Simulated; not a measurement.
Born–Oppenheimer molecular dynamics of BClFH3 (6 atoms, charge 0, multiplicity 1). It starts at the highest image of a converged band, a first-order saddle point between two minima.

Computed with RKS B3LYP-D4/def2-SVP.

```
ensemble                      : NVE (velocity Verlet)
time step                     : 0.5 fs
steps asked                   : 200
starting velocities drawn for : 100 K
seed                          : 5463
```

Frames 5 fs apart, positions in Å.

Velocities at 0 fs (Å/ps):

```
B 0.54 -2.88 -0.01
F 0.31 0.20 0.91
H -5.50 -6.01 0.36
H -2.88 -8.41 -10.61
Cl -0.07 0.97 -0.84
H -0.73 7.32 22.57
```

```xyz
6
Properties=species:S:1:pos:R:3 time_fs=0 energy_less_start_eV=0.000 T=100
B 0.011 -0.188 0.029
F 0.007 0.130 1.543
H 1.060 0.111 -0.466
H -1.060 0.043 -0.455
Cl 0.076 -2.166 0.541
H 0.042 -1.045 1.619
6
Properties=species:S:1:pos:R:3 time_fs=5 energy_less_start_eV=0.012 T=77
B 0.011 -0.205 0.028
F 0.009 0.131 1.548
H 1.052 0.091 -0.468
H -1.055 0.004 -0.491
Cl 0.076 -2.161 0.538
H 0.038 -0.994 1.711
6
Properties=species:S:1:pos:R:3 time_fs=10 energy_less_start_eV=-0.041 T=180
B 0.009 -0.234 0.020
F 0.009 0.129 1.558
H 1.066 0.100 -0.460
H -1.041 -0.004 -0.482
Cl 0.075 -2.155 0.534
H 0.036 -0.872 1.730
6
Properties=species:S:1:pos:R:3 time_fs=15 energy_less_start_eV=-0.126 T=344
B 0.015 -0.282 -0.004
F 0.008 0.139 1.573
H 1.049 0.125 -0.422
H -1.067 0.037 -0.448
Cl 0.075 -2.148 0.529
H 0.038 -0.827 1.805
6
Properties=species:S:1:pos:R:3 time_fs=20 energy_less_start_eV=-0.173 T=434
B 0.015 -0.342 -0.035
F 0.006 0.155 1.597
H 1.058 0.141 -0.416
H -1.046 0.059 -0.401
Cl 0.075 -2.141 0.521
H 0.040 -0.778 1.915
6
Properties=species:S:1:pos:R:3 time_fs=25 energy_less_start_eV=-0.226 T=536
B 0.020 -0.401 -0.062
F 0.005 0.177 1.631
H 1.041 0.087 -0.442
H -1.044 0.038 -0.404
Cl 0.075 -2.136 0.509
H 0.041 -0.682 2.024
6
Properties=species:S:1:pos:R:3 time_fs=30 energy_less_start_eV=-0.256 T=593
B 0.022 -0.452 -0.085
F 0.003 0.209 1.671
H 1.053 -0.003 -0.499
H -1.048 -0.034 -0.447
Cl 0.075 -2.134 0.494
H 0.041 -0.616 2.128
6
Properties=species:S:1:pos:R:3 time_fs=35 energy_less_start_eV=-0.229 T=543
B 0.021 -0.491 -0.114
F 0.002 0.249 1.714
H 1.072 -0.082 -0.544
H -1.044 -0.117 -0.492
Cl 0.075 -2.141 0.480
H 0.041 -0.571 2.213
6
Properties=species:S:1:pos:R:3 time_fs=40 energy_less_start_eV=-0.233 T=552
B 0.023 -0.518 -0.153
F 0.001 0.292 1.761
H 1.063 -0.109 -0.546
H -1.063 -0.145 -0.524
Cl 0.076 -2.156 0.467
H 0.039 -0.484 2.229
6
Properties=species:S:1:pos:R:3 time_fs=45 energy_less_start_eV=-0.269 T=621
B 0.020 -0.538 -0.203
F 0.001 0.344 1.806
H 1.082 -0.054 -0.536
H -1.049 -0.126 -0.525
Cl 0.076 -2.179 0.457
H 0.041 -0.505 2.276
6
Properties=species:S:1:pos:R:3 time_fs=50 energy_less_start_eV=-0.275 T=632
B 0.023 -0.552 -0.254
F 0.000 0.392 1.854
H 1.048 -0.005 -0.511
H -1.052 -0.085 -0.530
Cl 0.077 -2.206 0.447
H 0.037 -0.426 2.243
6
Properties=species:S:1:pos:R:3 time_fs=55 energy_less_start_eV=-0.256 T=594
B 0.022 -0.565 -0.295
F -0.001 0.445 1.900
H 1.049 0.014 -0.514
H -1.046 -0.088 -0.552
Cl 0.077 -2.230 0.436
H 0.037 -0.436 2.245
```

Of the whole run (100 fs, mean temperature of the second half 486 K): The conserved energy stayed within 0.14 meV per atom of its start (net change -0.031 meV per atom), so the integration is sound. The kinetic energy rose, since the run started high on the potential surface and went downhill. It ends in pieces (BClH2 + FH), so much of that is their flight and rotation, not heat. A run of 0.1 ps of so small a system gives no equilibrium averages. The orbitals stay closed-shell, which can raise the energy where a bond breaks towards radicals; this wasn't checked here.

The run took 4.1 min on 1 thread of Arm Neoverse V2, with other jobs on the host, peak memory 0.11 GiB.
